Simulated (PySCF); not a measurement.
C4H11P.
Z-matrix (Å and degrees, PBE0-D3(BJ)/def2-SVP geometry), rows numbered from 1:
```
C 
C   1  1.5219
P   2  1.8626  1  112.40
C   3  1.8626  2  100.16  1   168.47
C   4  1.5219  3  112.43  2  -169.25
H   1  1.1012  2  111.39  3    56.12
H   1  1.1009  2  111.26  3   176.34
H   1  1.1017  2  111.39  3   -63.78
H   2  1.1025  1  110.90  3   124.10
H   2  1.1036  1  110.04  3  -118.18
H   3  1.4324  2   96.83  1    70.22
H   4  1.1035  3  106.24  2    70.31
H   4  1.1029  3  110.35  2   -44.89
H   5  1.1012  4  111.40  3   -57.09
H   5  1.1016  4  111.39  3    62.82
H   5  1.1009  4  111.24  3  -177.31
```

Level of theory: PySCF 2.14.0, PBE0-D3(BJ)/def2-SVP geometry optimisation, gas phase.

Masses are those of the commonest isotopes; rigid-rotor values at the optimised geometry. The values belong to one conformer with, in the numbering `[CH3:1][CH2:2][PH:3][CH2:4][CH3:5]`, C1–C2–P3–C4 168°, C2–P3–C4–C5 -169°.

(1) Give the principal moments of inertia and the rotational constants in GHz.

(2) What kind of rotor is it?

(3) Is it planar, by Δ = Ic − Ia − Ib?

(4) Give the other two planar moments, Paa and Pbb, and the rms extents of the mass along the axes.

(5) Give the coordinates in the principal-axis frame, origin at the centre of mass.

(6) Predict some low-J microwave lines.

(7) Estimate the classical rotational partition function at 200 K, 298.15 K and 500 K.

Answers

(1) Ia = 39.33, Ib = 307.73, Ic = 328.09 u·Å²; 505379 MHz·u·Å²/I gives 12851, 1642 and 1540 MHz, that is A = 12.851, B = 1.6423, C = 1.5404 GHz.

(2) A near-prolate asymmetric top: κ = (2 × 1642 − 12851 − 1540)/(12851 − 1540) = -0.98.

(3) Not planar: Δ = Ic − Ia − Ib = -18.97 u·Å². For a rigid frame Δ = −2 Σ m c², so Σ m c² = 9.48 u·Å² lies off the ab plane: 8.06 from hydrogen and 1.42 from heavier atoms. The atom farthest from that plane is 1.22 Å away.

(4) Paa = Σ m a² = (Ib + Ic − Ia)/2 = 298.25 and Pbb = Σ m b² = (Ia + Ic − Ib)/2 = 29.84 u·Å². With the mass M = 90.06 u, the rms extents √(P/M) along a, b and c are 1.82, 0.58, 0.32 Å.

(5) The sense of each axis is arbitrary; atoms in the order of the calculation.
```csv
atom,mass (u),a (Å),b (Å),c (Å)
C1,12.000,2.759,-0.061,0.164
C2,12.000,1.429,0.647,-0.052
P3,30.974,0.000,-0.544,-0.154
C4,12.000,-1.428,0.647,-0.044
C5,12.000,-2.760,-0.061,0.160
H6,1.008,2.948,-0.809,-0.622
H7,1.008,3.597,0.653,0.156
H8,1.008,2.782,-0.587,1.132
H9,1.008,1.249,1.396,0.737
H10,1.008,1.443,1.194,-1.010
H11,1.008,0.004,-0.933,1.225
H12,1.008,-1.438,1.205,-0.996
H13,1.008,-1.250,1.387,0.753
H14,1.008,-2.956,-0.788,-0.644
H15,1.008,-2.780,-0.611,1.114
H16,1.008,-3.595,0.656,0.174
```

(6) The dipole components are |μa| = 0.00 D, |μb| = 1.22 D, |μc| = 0.52 D; the mirror of this Cs structure is the bc plane, so μa vanishes by symmetry and there are no a-type lines. Intensities carry the squares of the components, which stand as 1.00 : 0.18 (b : c). Some lines, for components of 0.1 D or more:

```json
{"type": "c", "branch": "Q", "J(Ka,Kc)": "2(1,2) ← 2(0,2)", "MHz": "11108", "lower level (cm⁻¹)": "0.318"}
{"type": "c", "branch": "Q", "J(Ka,Kc)": "1(1,1) ← 1(0,1)", "MHz": "11209", "lower level (cm⁻¹)": "0.106"}
{"type": "b", "branch": "Q", "J(Ka,Kc)": "1(1,0) ← 1(0,1)", "MHz": "11311", "lower level (cm⁻¹)": "0.106"}
{"type": "b", "branch": "Q", "J(Ka,Kc)": "2(1,1) ← 2(0,2)", "MHz": "11413", "lower level (cm⁻¹)": "0.318"}
{"type": "b", "branch": "R", "J(Ka,Kc)": "1(1,1) ← 0(0,0)", "MHz": "14392", "lower level (cm⁻¹)": "0.000"}
{"type": "c", "branch": "R", "J(Ka,Kc)": "1(1,0) ← 0(0,0)", "MHz": "14493", "lower level (cm⁻¹)": "0.000"}
{"type": "b", "branch": "R", "J(Ka,Kc)": "2(1,2) ← 1(0,1)", "MHz": "17472", "lower level (cm⁻¹)": "0.106"}
{"type": "c", "branch": "R", "J(Ka,Kc)": "2(1,1) ← 1(0,1)", "MHz": "17778", "lower level (cm⁻¹)": "0.106"}
{"type": "c", "branch": "Q", "J(Ka,Kc)": "2(2,1) ← 2(1,1)", "MHz": "33627", "lower level (cm⁻¹)": "0.699"}
{"type": "b", "branch": "Q", "J(Ka,Kc)": "2(2,0) ← 2(1,1)", "MHz": "33627", "lower level (cm⁻¹)": "0.699"}
{"type": "b", "branch": "Q", "J(Ka,Kc)": "2(2,1) ← 2(1,2)", "MHz": "33932", "lower level (cm⁻¹)": "0.689"}
{"type": "b", "branch": "R", "J(Ka,Kc)": "2(2,1) ← 1(1,0)", "MHz": "40094", "lower level (cm⁻¹)": "0.483"}
{"type": "c", "branch": "R", "J(Ka,Kc)": "2(2,0) ← 1(1,0)", "MHz": "40095", "lower level (cm⁻¹)": "0.483"}
{"type": "c", "branch": "R", "J(Ka,Kc)": "2(2,1) ← 1(1,1)", "MHz": "40196", "lower level (cm⁻¹)": "0.480"}
{"type": "b", "branch": "R", "J(Ka,Kc)": "2(2,0) ← 1(1,1)", "MHz": "40197", "lower level (cm⁻¹)": "0.480"}
```

(7) Point group Cs, symmetry number σ = 1; q = (√π/σ)·√((kT/h)³/(ABC)), k/h = 20836.6 MHz/K: 83600 at 200 K, 152000 at 298.15 K, 331000 at 500 K.

Whether it is a minimum is left open (no frequencies). No vibrational averaging or centrifugal distortion is included, and the geometry carries the error of its method. A rigid rotor knows nothing of internal rotation, which can split or shift real lines.

Time and hardware: the PBE0-D3(BJ)/def2-SVP geometry optimisation behind this (16 atoms in its input) took 30 s (wall time) on one thread of Arm Neoverse V1, with a peak memory of 0.5 GiB. The host was shared with other jobs.
